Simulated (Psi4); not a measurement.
# [AlH4]− (SMILES [H][Al-]([H])([H])[H]): OMP3/6-31G(d) (density fitting, density fitting for correlation, Cartesian functions)

Aim: the energy change on altering one bond length of [AlH4]− at OMP3/6-31G* (density fitting, density fitting for correlation, Cartesian functions), from 2 runs. 

Program for the calculation: Psi4 1.11.

3 further runs of the same task are left out: 3 set aside as unsound or not needed.

## 1. The structure to begin with

The species is [AlH4]− (5 atoms), meant as a singlet with charge -1. SMILES: `[H][Al-]([H])([H])[H]`. Geometry: a GFN2-xTB relaxation, a rough one for these elements and not checked as a minimum.

Bond lengths: Al1–H2 1.627 Å, Al1–H3 1.628 Å, Al1–H4 1.628 Å, Al1–H5 1.628 Å. Angles: H2–Al1–H3 109.3°, H2–Al1–H4 109.4°, H2–Al1–H5 109.6°, H3–Al1–H4 109.3°, H3–Al1–H5 109.5°, H4–Al1–H5 109.6°.

## 2. Energy and gradient at OMP3/6-31G(d) (density fitting, density fitting for correlation, Cartesian functions)

job.dat reads:

```
memory 1.6 GB

molecule {
  -1 1
  Al
  H 1 r2
  H 1 r3 2 a3
  H 1 r4 2 a4 3 d4
  H 1 r5 2 a5 3 d5

  r2 = 1.627245
  r3 = 1.628289
  a3 = 109.34962
  r4 = 1.627879
  a4 = 109.44175
  d4 = -119.7145
  r5 = 1.628243
  a5 = 109.58748
  d5 = 120.04885
  symmetry c1
}

set freeze_core true
set mp_type df
set scf_type df
set guess sadno
set maxiter 50

E, wfn = gradient('omp3/6-31G*', return_wfn=True)
```

The run is started by

```bash
$ psi4 -n 1 job.dat job.out
```

job.out:

```text
[...]
  Running in c1 symmetry.
[...]
  Nuclear repulsion =   18.097725914209153
[...]
  Multiplicity = 1
[...]
  Nalpha       = 9
  Nbeta        = 9
[...]
    Number of basis functions: 27
[...]
   @DF-RHF iter   1:  -244.04098295837929   -2.44041e+02   1.66903e-02 ADIIS/DIIS
[...]
   @DF-RHF iter  10:  -244.21278067063312    7.95808e-13   6.63867e-11 DIIS
[...]
    Orbital Energies [Eh]
    ---------------------
    Doubly Occupied:
       1A    -58.202570     2A     -4.626240     3A     -2.940518
       4A     -2.940517     5A     -2.940507     6A     -0.351714
       7A     -0.189464     8A     -0.189202     9A     -0.188924
[...]
  @DF-RHF Final Energy:  -244.21278067063312
   => Energetics <=
    Nuclear Repulsion Energy =             18.0977259142091533
    One-Electron Energy =                -379.4817009978922897
    Two-Electron Energy =                 117.1711944130500171
    Total Energy =                       -244.2127806706331228
[...]
 Multipole Moments:
 ------------------------------------------------------------------------------------
     Multipole            Electronic (a.u.)      Nuclear  (a.u.)        Total (a.u.)
 ------------------------------------------------------------------------------------
 L = 1.  Multiply by 2.5417464519 to convert [e a0] to [Debye]
 Dipole X            :          0.0087686           -0.0045360            0.0042327
 Dipole Y            :         -0.0121875            0.0061550           -0.0060325
 Dipole Z            :          0.0003447            0.0000364            0.0003811
 Magnitude           :                                                    0.0073792
[...]
	Warning: cc_lambda option is changed to TRUE
	For this residual convergence, default PCG convergence is:     1.00e-07
[...]
	DF-MP2 Total Energy (a.u.)         :  -244.28154819117125
[...]
	DF-MP3 Total Energy (a.u.)         :  -244.29864773342709
[...]
	successfully set the error vectors...
	successfully set the guess vectors...
[...]
	DF-MP3 Total Energy (a.u.)         :  -244.30027736287138
[...]
	DF-OMP3 Total Energy (a.u.)        :  -244.30027736285038
[...]
```

It took 19 s on 1 thread of AMD EPYC 7R43 (Zen 3), shared host; peak memory 0.6 GiB.

## 3. The distorted shape, same level

calc.inp reads:

```
memory 1600 mb

molecule m {
  -1 1
  Al    -0.307704    -0.003896     0.110548
  H     -0.293394    -0.022136     1.737628
  H      1.530040     0.013000    -0.552880
  H     -1.080164     1.331304    -0.409582
  H     -1.073794    -1.329536    -0.443492
  symmetry c1
}

set reference rhf
set freeze_core true
set mp_type df
set scf_type df

result, w = gradient('omp3/6-31G*', return_wfn=True)
```

The run is started by

```bash
$ psi4 -n 1 calc.inp calc.out
```

calc.out:

```text
[...]
  Running in c1 symmetry.
[...]
  Nuclear repulsion =   17.338228705624118
[...]
  Multiplicity = 1
[...]
  Nalpha       = 9
  Nbeta        = 9
[...]
    Number of basis functions: 27
[...]
   @DF-RHF iter   1:  -244.18548514571859   -7.97271e-01   4.00336e-03 ADIIS/DIIS
[...]
   @DF-RHF iter  10:  -244.20100404772967    8.52651e-14   5.74283e-11 DIIS
[...]
    Orbital Energies [Eh]
    ---------------------
    Doubly Occupied:
       1A    -58.231687     2A     -4.650931     3A     -2.965383
       4A     -2.965375     5A     -2.965002     6A     -0.350006
       7A     -0.200055     8A     -0.199805     9A     -0.165646
[...]
  @DF-RHF Final Energy:  -244.20100404772967
   => Energetics <=
    Nuclear Repulsion Energy =             17.3382287056241182
    One-Electron Energy =                -377.6906830288656920
    Two-Electron Energy =                 116.1514502755118770
    Total Energy =                       -244.2010040477296684
[...]
 Multipole Moments:
 ------------------------------------------------------------------------------------
     Multipole            Electronic (a.u.)      Nuclear  (a.u.)        Total (a.u.)
 ------------------------------------------------------------------------------------
 L = 1.  Multiply by 2.5417464519 to convert [e a0] to [Debye]
 Dipole X            :         -0.7005547            0.2651454           -0.4354094
 Dipole Y            :         -0.0149314            0.0069487           -0.0079827
 Dipole Z            :          0.2489519           -0.0934704            0.1554816
 Magnitude           :                                                    0.4624063
[...]
	Warning: cc_lambda option is changed to TRUE
	For this residual convergence, default PCG convergence is:     1.00e-07
[...]
	DF-MP2 Total Energy (a.u.)         :  -244.26962067448093
[...]
	DF-MP3 Total Energy (a.u.)         :  -244.28703076138473
[...]
	successfully set the error vectors...
	successfully set the guess vectors...
[...]
	DF-MP3 Total Energy (a.u.)         :  -244.28880194548560
[...]
	DF-OMP3 Total Energy (a.u.)        :  -244.28880194546753
[...]
```

It took 18 s on 1 thread of AMD EPYC 7R43 (Zen 3), shared host; peak memory 0.6 GiB.

## 4. Summary of results

Level: OMP3/6-31G* (density fitting, density fitting for correlation, Cartesian functions), 5 core orbitals frozen.

| quantity | value |
| --- | --- |
| first shape: total energy | -244.30028 Eh |
| first shape: HOMO energy (Hartree–Fock orbitals) | -5.14 eV |
| first shape: LUMO energy (Hartree–Fock orbitals) | 9.07 eV |
| first shape: HOMO–LUMO gap (to an unbound level, set by the basis) | 14.21 eV |
| first shape: correlation energy (5 core orbitals frozen) | -87.5 mEh |
| first shape: largest force on an atom | 0.307 eV/Å |
| distorted shape: total energy | -244.28880 Eh |
| distorted shape: HOMO energy (Hartree–Fock orbitals) | -4.51 eV |
| distorted shape: LUMO energy (Hartree–Fock orbitals) | 8.84 eV |
| distorted shape: HOMO–LUMO gap (to an unbound level, set by the basis) | 13.35 eV |
| distorted shape: correlation energy (5 core orbitals frozen) | -87.8 mEh |
| distorted shape: largest force on an atom | 1.731 eV/Å |
| energy change with the Al1–H3 bond stretched from 1.628 to 1.954 Å | 0.312 eV |

With the Al1–H3 bond stretched from 1.628 to 1.954 Å the energy rises by 0.31 eV (30.1 kJ/mol). The first shape isn't relaxed at this level, so the change isn't measured from a minimum. The largest force (first shape) is 0.31 eV/Å: the shape isn't a stationary point for this species at this level.
